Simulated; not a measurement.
Input file:

```yaml
crystal:
  periodic: [false, false, false]
  atoms:
    - {symbol: B, position_ang: [0.000000, 0.000000, 1.076267]}
    - {symbol: C, position_ang: [0.000000, 0.000000, -0.002733]}
    - {symbol: H, position_ang: [0.000000, 0.000000, -1.073535]}
basis:
  gaussian: {orbitals: cc-pVDZ}
magnetization: {spin_polarized: true, initial_magnetization: 2}
correlation: {method: ccsd_t, electrons: outside_noble_gas}
```

```sh
$ dft run in.yaml --threads 1 --pin off --events-out ev --progress --plain --max-ram 2393MiB
```

The program prints:

```
308 factors; integrals over basis functions are off by at most 1.4e-3 eV
mean field evaluation 1: about -1707.6727 eV, gradient 1.6e1 eV
mean field evaluation 2: about -1707.6755 eV, gradient 1.6e1 eV
mean field evaluation 4: about -1709.3119 eV, gradient 2.0e0 eV
mean field evaluation 8: about -1709.3909 eV, gradient 7.5e-2 eV
mean field evaluation 16: about -1709.3712 eV, gradient 7.7e-1 eV
mean field evaluation 32: about -1709.3805 eV, gradient 5.6e-1 eV
mean field evaluation 64: about -1706.2326 eV, gradient 8.7e-1 eV
mean field -1709.39109223 eV, -62.8189639725 hartree, gradient 9.6e-6 eV, S^2 2.013421; 3 other end points of the search recorded, 0 dependent functions left out
determinant -1709.39109223 eV, -62.8189639725 hartree, with singles and doubles -1713.81829262 eV, -62.9816605859 hartree
determinant -1706.24376059 eV, -62.7033016680 hartree, with singles and doubles -1710.64114273 eV, -62.8649024811 hartree
2 core orbitals not correlated: weight in the atoms' cores, before any rotation towards them, 1.000 or more for the frozen orbitals, at most 0.000 for the correlated occupied ones
reference -1709.39109223 eV, -62.8189639725 hartree; 5, 3 occupied and 26, 28 virtual orbitals, 308 factors
second order -3.80387952 eV of doubles, -0.00000000 eV of singles
cycle   1  -4.42724939 eV  change   -4.9e-5 eV  update   4.0e-4
cycle   2  -4.42730535 eV  change   -5.6e-5 eV  update   2.6e-4
cycle   3  -4.42730649 eV  change   -1.1e-6 eV  update   9.3e-5
cycle   4  -4.42731374 eV  change   -7.2e-6 eV  update   4.1e-5
cycle   5  -4.42735870 eV  change   -4.5e-5 eV  update   9.4e-6
cycle   6  -4.42736550 eV  change   -6.8e-6 eV  update   2.5e-6
perturbative correction -0.12020954 eV, -0.0044176190 hartree
Total energy: -1713.93866726 eV, -62.9860842726 hartree
```

For the same geometry and basis UCCSDT(Q) lies 26.4 meV lower.

Ran on 1 thread of Arm Neoverse V2, shared host: 0.57 s wall, 0.09 GiB peak host memory.
